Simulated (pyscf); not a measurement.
Structures and frequencies: ωB97X-D3(BJ)/def2-SVP in PySCF. MP2 and CC: frozen core, UHF for open shells. ΔMP2 is the change of the MP2 total energy from the triple- to the quadruple-zeta basis.

For :HC–CH=C=CH₂ [singlet] → H₂C=C=C=CH₂, a hydrogen shift (singlet surface; C–H broken, C–H formed), PBE/def2-TZVP gives ΔE‡ = 36.8 kJ/mol and ΔE = -277.6 kJ/mol (zero: the reactant's lowest minimum found). In which direction and how far do B3LYP-D3(BJ)/def2-TZVP, ωB97M-D3(BJ)/def2-TZVP, CCSD(T)/def2-TZVPP + ΔMP2(QZVPP) move these?

B3LYP-D3(BJ): ΔE‡ = 52.9 kJ/mol, ΔE = -263.6 kJ/mol; ωB97M-D3(BJ): ΔE‡ = 58.4 kJ/mol, ΔE = -248.2 kJ/mol; CCSD(T): ΔE‡ = 58.0 kJ/mol, ΔE = -260.8 kJ/mol. PBE's barrier lies under all of them, by 16.1 to 21.5 kJ/mol. Its reaction energy lies under all of them, by 14.0 to 29.4 kJ/mol. Much of the shift in the barrier follows the reaction energy. :HC–CH=C=CH₂ [singlet] lies 278.5 kJ/mol over its isomer HC≡C–CH=CH₂, and others may lie lower still (electronic energy, ωB97M-D3(BJ)). H₂C=C=C=CH₂ lies 30.3 kJ/mol over its isomer HC≡C–CH=CH₂, and others may lie lower still (electronic energy, ωB97M-D3(BJ)). One saddle was located; it need not be the lowest between these sides. A restricted singlet here is unstable towards spin polarisation, as is usual where a triplet lies low; its energy is less safe. The CCSD(T) − MP2 part came from the unnamed code, without density fitting, on the same reference.
